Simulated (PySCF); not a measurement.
PySCF input:

```python
from pyscf import gto, scf, mp, cc as ccmod

mol = gto.M(
    atom='''
    S    -0.00000000   -0.00000000   -1.55270816
    C     0.00000000    0.00000000    0.00000000
    S     0.00000000    0.00000000    1.55270816
    ''',
    basis='cc-pvdz',
    charge=0,
    spin=0,
    verbose=4,
)

mf = scf.RHF(mol)
mf.conv_tol = 1e-10
mf.max_cycle = 100
mf.kernel()
mp2 = mp.MP2(mf, frozen=11).run()
cc = ccmod.CCSD(mf, frozen=11)
cc.max_cycle = 100
cc.kernel()
et = cc.ccsd_t()
print(f'E(CCSD(T)) = {cc.e_tot + et:.9f}')
```

**Question.** Predict the final energy.

**Answer.** -833.35279 Eh (CCSD(T)/cc-pVDZ).
